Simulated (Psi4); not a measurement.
C₂H₇N, triplet, at the geometry of the source list (a higher spin typed on purpose: for a closed-shell molecule this is an excited state), with bond 8-2 at 2.2 times its length.

Input for Psi4:
```
memory 2 GB

molecule {
0 3
C     1.04930000    0.47290000   -0.01710000
C    -0.08340000   -0.53590000   -0.15270000
N    -1.36590000    0.14560000   -0.05470000
H     2.01030000   -0.01720000   -0.14770000
H     0.93970000    1.24960000   -0.76830000
H     1.02580000    0.93820000    0.96610000
H     0.04450000   -1.33070000    0.60370000
H     0.00812000   -1.56924000   -2.32410000
H    -2.12890000   -0.51750000   -0.13890000
H    -1.44980000    0.60060000    0.84920000
}

set {
  basis 6-31g
  reference uhf
  stability_analysis check
  scf_type pk
}

energy('scf')
print_variables()
```

Question: What does this run give for the total energy, nuclear repulsion energy, dipole moment, number of basis functions?

Answer: 
```json
{
 "total_energy": "-134.0427 Eh",
 "nuclear_repulsion_energy": "80.1573 Eh",
 "dipole_moment": "2.04 D",
 "number_of_basis_functions": "41"
}
```

These values belong to the state on which the SCF converged, which isn't shown to be the lowest.
